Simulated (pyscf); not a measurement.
# Routes from H₂B–CH₃ (SMILES BC) + HF (SMILES F)

Candidate steps break at most two bonds and form at most two. Each was searched with GFN2-xTB (tblite) first. Optimised with ωB97X-D3(BJ)/def2-SVP in PySCF. Correlated levels are frozen-core, on RHF or UHF. ΔMP2 is the change of the MP2 total energy from the triple- to the quadruple-zeta basis. Energies: CCSD(T)/def2-TZVPP + ΔMP2(QZVPP), kcal/mol, from the separated reactants, singlet surface.

| products | type | ΔE‡ | ΔE | ΔG‡ 298 K | ΔG‡ 900 K | ν‡ (cm⁻¹) |
|---|---|---|---|---|---|---|
| H₂B–F + CH₄ | four-centre exchange | 17.2 | -34.4 | 27.4 | 49.3 | 1191i |
| H₂B–CH₃ + HF (a methyl H swapped with the H of HF) | four-centre exchange | 63.5 | 0.0 | 69.8 | 89.0 | 2432i |

Plain bond fissions, the four-centre exchange to CH₃–BHF + H₂ and candidates not yet searched are not listed, and one of them may be faster. Each barrier is that of the saddle found; lower ones may exist. The CCSD(T) − MP2 part came from the unnamed code, without density fitting, on the same reference.
